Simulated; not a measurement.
# LiS− (triplet): inputs that go wrong

3 inputs are run for LiS− (triplet) as typed; the log has to tell whether the result can be used and what must change.

Computed with an electronic-structure code, Gaussian basis. Level: the settings change from run to run.

35 further runs of the same task are left out: 13 for a known fault of the program, 9 that didn't finish, 13 set aside as unsound or not needed.

### 1 The geometry

The geometry is a PBE0/def2-TZVPD stationary point (not a proven minimum).

2 atoms, charge -1, spin multiplicity 3.

Atoms are counted from 1 here; the program's logs count them from 0.

Bond lengths: S1–Li2 2.269 Å.

### 2 Attempt 1

in.yaml reads:

```yaml
crystal:
  periodic: [false, false, false]
  atoms:
    - {symbol: S, position_ang: [0.000000, 0.000000, 0.000000]}
    - {symbol: Li, position_ang: [0.000000, 0.000000, 2.269100]}
basis:
  gaussian: {orbitals: aug-cc-pVDZ, fitting: {mean_field: def2-universal-jkfit}}
total_charge: -1
magnetization: {spin_polarized: false, initial_magnetization: 2}
correlation: {active_space: {window: {electrons: 4, orbitals: 4}, places: [1, 2]}}
```

On the command line:

```sh
$ dft run in.yaml --threads 1 --pin off --events-out ev --progress --plain --max-ram 2393MiB
```

What it wrote:

```text
Error: invalid value for `correlation.active_space`: name one of window, places and ras
```

It took 0.07 s on 1 thread of Intel Xeon at 2.50GHz, shared host.

**Diagnosis.** The run was refused. The active space is defined twice. To mend it, keep one definition.

### 3 Attempt 2

in.yaml reads:

```yaml
crystal:
  periodic: [false, false, false]
  atoms:
    - {symbol: S, position_ang: [0.000000, 0.000000, 0.000000]}
    - {symbol: Li, position_ang: [0.000000, 0.000000, 2.269100]}
basis:
  gaussian: {orbitals: aug-cc-pVDZ}
total_charge: -1
magnetization: {spin_polarized: true, initial_magnetization: 2}
hamiltonian: {xc: hf}
symmetry: c1
output: {orbitals: {seedname: orbitals}}
```

Launched as before.

What it wrote:

```text
Error: YAML parse error: error: line 11 column 1: unknown field `symmetry`, expected one of crystal, accuracy, basis, kpoints, hamiltonian, magnetization, projection, total_charge, correlation, batch, efield, external_charges, scf, relax, neb, saddle, md, ramp, phonons, dielectric, real_time, elastic, magnetic_configurations, gw, evaluate, workflow, output, checkpoint, execution
  --> <input>:11:1
   |
 9 | magnetization: {spin_polarized: true, initial_magnetization: 2}
10 | hamiltonian: {xc: hf}
11 | symmetry: c1
   | ^ unknown field `symmetry`, expected one of crystal, accuracy, basis, kpoints, hamiltonian, magnetization, projection, total_charge, correlation, batch, efield, external_charges, scf, relax, neb, saddle, md, ramp, phonons, dielectric, real_time, elastic, magnetic_configurations, gw, evaluate, workflow, output, checkpoint, execution
12 | output: {orbitals: {seedname: orbitals}}
   |
```

It took 0.08 s on 1 thread of Intel Xeon at 2.50GHz, shared host.

**Diagnosis.** The run was refused. The input holds a key that the program doesn't read here. Cure: remove it or spell it as the reference does.

### 4 Attempt 3

in.yaml reads:

```yaml
crystal:
  periodic: [false, false, false]
  atoms:
    - {symbol: S, position_ang: [0.000000, 0.000000, 0.000000]}
    - {symbol: Li, position_ang: [0.000000, 0.000000, 2.269100]}
basis:
  gaussian: {orbitals: x2c-TZVPPall}
total_charge: -1
magnetization: {spin_polarized: false, initial_magnetization: 2}
hamiltonian: {xc: r2scan}
correlation: {method: fic_mrcisd_q, electrons: outside_noble_gas, active_space: {window: {electrons: 4, orbitals: 4}}}
scf: {lower_state_search: off}
```

The command is unchanged.

What it wrote:

```text
Error: invalid value for `correlation.active_space`: it starts from restricted Hartree–Fock orbitals; set hamiltonian.xc: hf without magnetization.spin_polarized
```

Wall time 0.06 s (1 thread of Intel Xeon at 2.50GHz, shared host).

What is wrong: The run was refused. An active space is asked on a functional's orbitals. Cure: start from Hartree-Fock.

### 5 How the runs ended

```tsv
attempt	level	ended	cause	time
1	CASSCF(4,4)/aug-cc-pVDZ	refused	the active space is defined twice	0.07 s
2	HF/aug-cc-pVDZ	refused	the input holds a key that the program doesn't read here	0.08 s
3	MRCISD+Q(4,4)/x2c-TZVPPall	refused	an active space is asked on a functional's orbitals	0.06 s
```

3 refused.
